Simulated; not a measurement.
**H2Ge–CH, doublet: the ladder up to RCCSDT(Q)**

Geometry: a PBE0/def2-TZVP stationary point for this spin, not checked as a minimum.

```xyz
5

Ge    0.0000    0.0092    0.2522
C     0.0000   -0.0927   -1.4952
H     0.0000    1.3363    1.0110
H     0.0000   -1.2530    1.1023
H     0.0000    0.3560   -2.4747
```

Basis cc-pVDZ. Only valence electrons are correlated (noble-gas cores and the filled d shells of p-block atoms frozen), which leaves 11 electrons in 41 orbitals. Prefix R: restricted or restricted open-shell reference; prefix U: unrestricted. Active spaces: pair = (3e, 3o) about the gap. No spin–orbit coupling is included, and no scalar relativity.

Full CI isn't at hand for all of this; RCCSDT(Q) serves as the reference, and is uncertain by about the last step of the cluster series. The frozen core follows each run's orbitals, which can shift R against U totals by a few meV for light atoms and by up to 0.1 eV past Ca.

```
UHF ⟨S²⟩                          : 1.283
T1 diagnostic (RCCSD)             : 0.0292
largest doubles amplitude (RCCSD) : 0.162
```

| level | E − E(RHF) (eV) |
| --- | --- |
| RMP2 | -5.7348 |
| RCCSD | -6.7150 |
| RCCSD(T) | -6.9639 |

Q: Estimate how far RCCSDT(Q) in cc-pVDZ lies from RCCSD(T). The table doesn't fix it; the size of (T) and the diagnostics are the guide.

A: RCCSDT(Q) in cc-pVDZ lies 5.5 kJ/mol below RCCSD(T), which is 23 % of the (T) step (-24.0 kJ/mol). A doubles amplitude is large, but (T) still catches most of what CCSD lacks. The miss exceeds 1 kcal/mol.

The other levels:

```tsv
level	E − E(RCCSDT(Q)) (kJ/mol)	share of correlation (%)	wall time
BCCD(T)	5.8	99.14	12 s
RCCSDT	1.9	99.72	–
CASSCF (pair space)	596.9	11.89	–
NEVPT2 (pair space)	106.4	84.30	2.1 s
MRCISD (pair space)	61.8	90.88	–
MRCISD+Q (pair space)	7.0	98.97	2.4 s
```

The correlation energy at RCCSDT(Q), counted from RHF, is -7.021 eV. That run took 54 s on 1 thread of Arm Neoverse V1, shared host.

Run but not shown, since their state or frozen core can't be matched to the reference's or they repeat it: UHF, UMP2, UCCSD, UCCSD(T), UCCSDT, UCCSDT(Q).

Times hold each run's SCF and search for its determinant on a shared host, so for small cases they say little of a method's own cost; they ran on 1 thread of Arm Neoverse V1.
